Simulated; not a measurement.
The gradient vanishes at this geometry of CH4.

```xyz
5

C      0.0000     0.0000     0.5112
H      0.9441     0.0000    -0.1279
H      0.0000     0.9441    -0.1279
H     -0.9441     0.0000    -0.1279
H      0.0000    -0.9441    -0.1279
```
Charge 0, spin multiplicity 1.

### Question
Is this stationary point a minimum or a saddle point for r2SCAN/def2-TZVP, restricted? Give the evidence from the Hessian.

### Answer
Saddle of order 3, 1095i, 464i, 464i cm⁻¹. Vibrational wavenumbers (cm⁻¹): 1095i, 464i, 464i, 1138, 1413, 2674 (the lowest ones). The lowest imaginary mode moves mainly H2, H3, H4, H5. Stepping along it and relaxing lowers the energy by 109.3 kcal/mol: the bonds are kept, in a shape that is tetrahedral (that point against this one: C–H 1.09 against 1.14 Å; sorted bond angles differing by up to 38°), and the point group is then Td (minimum).
